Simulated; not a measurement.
Input (PBE0/def2-QZVPP):
A basis named .json is the Basis Set Exchange file of that set.

Input:
```yaml
crystal:
  periodic: [false, false, false]
  atoms:
    - {symbol: C, position_ang: [0.13152232, 0.38672480, 0.01599482]}
    - {symbol: C, position_ang: [1.26715633, -0.26934746, -0.00652910]}
    - {symbol: F, position_ang: [-1.14692546, -0.29258346, -0.01565564]}
    - {symbol: H, position_ang: [-0.14655768, 1.44553984, 0.05762139]}
    - {symbol: H, position_ang: [2.07681501, 0.48344726, 0.02648506]}
basis:
  gaussian:
    orbitals: def2-QZVPP.json
hamiltonian:
  xc: {name: PBE0}
total_charge: -1
```

End of the output:

```
integrals: 0.08 GiB planned
653 factors; their error is unknown
mean field: 0.93 GiB planned
mean field evaluation 1: about -4809.3059 eV, gradient 6.6e1 eV
mean field evaluation 2: about -4779.8345 eV, gradient 1.2e2 eV
mean field evaluation 4: about -4817.7993 eV, gradient 1.7e1 eV
mean field evaluation 8: about -4818.3753 eV, gradient 1.7e-1 eV
mean field evaluation 16: about -4818.3781 eV, gradient 2.2e-5 eV
mean field -4818.37808068 eV, -177.0721284511 hartree, gradient 2.2e-5 eV, S^2 0.000000; 0 other end points of the search recorded, 0 dependent functions left out
reference -4818.37810497 eV, -177.0721293436 hartree; 12, 12 occupied and 219, 219 virtual orbitals, 653 factors
Total energy: -4818.37810497 eV, -177.0721293436 hartree
```
